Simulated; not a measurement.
## Abstraction of F: Mg(CH3)F + CF3 → CH3Mg + CF4

Species: Mg(CH3)F, singlet; CF3 (trifluoromethyl radical) `F[C](F)F`, doublet; CH3Mg `[CH3][Mg]`, doublet; CF4 (tetrafluoromethane) `FC(F)(F)F`, singlet. A radical takes F: the energy is the difference in strength between the Mg–F bond broken and the C–F bond made.

Shapes, held fixed at every level: PBE0-D4/def2-TZVP. Programs: an electronic-structure code. The zero-point and thermal change to 298 K, harmonic and unscaled (PBE0-D4/def2-TZVP), is +3.0 kJ/mol.

Estimate ΔH(298 K) of this reaction.

The highest level, CCSD(T)/def2-TZVPP, gives ΔH(298 K) = +43.8 kJ/mol; the levels span +9.9 to +53.0. The column of differences is taken from that level and isn't an error. No measured value is set beside it here. Open shells run unrestricted. Outer-core shells of Mg are correlated, in sets that cover them unevenly. Core time is wall time times threads, on shared x86 and Arm servers, and rough.

```json
{"level": "HF/def2-TZVPP", "kind": "Hartree–Fock", "ΔH(298 K) (kJ/mol)": "+47.4", "less CCSD(T)/def2-TZVPP": "+3.6", "core time (sum over the molecules)": "–"}
{"level": "SPW92/def2-TZVPP", "kind": "LDA", "ΔH(298 K) (kJ/mol)": "+9.9", "less CCSD(T)/def2-TZVPP": "-33.9", "core time (sum over the molecules)": "6.9 s"}
{"level": "PBE-D4/def2-TZVPP", "kind": "GGA", "ΔH(298 K) (kJ/mol)": "+45.8", "less CCSD(T)/def2-TZVPP": "+2.0", "core time (sum over the molecules)": "14 s"}
{"level": "r2SCAN-D4/def2-TZVPP", "kind": "meta-GGA", "ΔH(298 K) (kJ/mol)": "+52.8", "less CCSD(T)/def2-TZVPP": "+9.0", "core time (sum over the molecules)": "25 s"}
{"level": "r2SCAN0-D4/def2-TZVPP", "kind": "global hybrid", "ΔH(298 K) (kJ/mol)": "+47.8", "less CCSD(T)/def2-TZVPP": "+4.0", "core time (sum over the molecules)": "26 s"}
{"level": "wB97X-V/def2-TZVPP", "kind": "range-separated hybrid", "ΔH(298 K) (kJ/mol)": "+53.0", "less CCSD(T)/def2-TZVPP": "+9.2", "core time (sum over the molecules)": "43 s"}
{"level": "CCSD/def2-SVP", "kind": "coupled cluster or CI", "ΔH(298 K) (kJ/mol)": "+40.4", "less CCSD(T)/def2-TZVPP": "-3.4", "core time (sum over the molecules)": "–"}
{"level": "CCSD(T)/def2-TZVPP", "kind": "coupled cluster or CI", "ΔH(298 K) (kJ/mol)": "+43.8", "less CCSD(T)/def2-TZVPP": "0.0", "core time (sum over the molecules)": "1.9 min"}
```

Run times: 25 timed runs behind this (inputs of 4 to 6 atoms) needed 0.7 to 28 s of wall time each (median 3.4 s), on 2 to 4 threads of Arm Neoverse V1 (where recorded). For example: PBE-D4/def2-TZVPP single point (3 runs, 4 to 5 atoms), 1.6 to 2.4 s each on 2 threads; r2SCAN-D4/def2-TZVPP single point (3 runs, 4 to 5 atoms), 2.4 to 3.9 s each on 2 threads; wB97X-V/def2-TZVPP single point (3 runs, 4 to 5 atoms), 4.7 to 7 s each on 2 threads; PBE0-D4/def2-TZVP vibrational analysis (4 runs, 4 to 6 atoms), 12 to 28 s each on 2 to 4 threads. This isn't a like-for-like benchmark. Some hosts were shared with other jobs. The program was a development build.
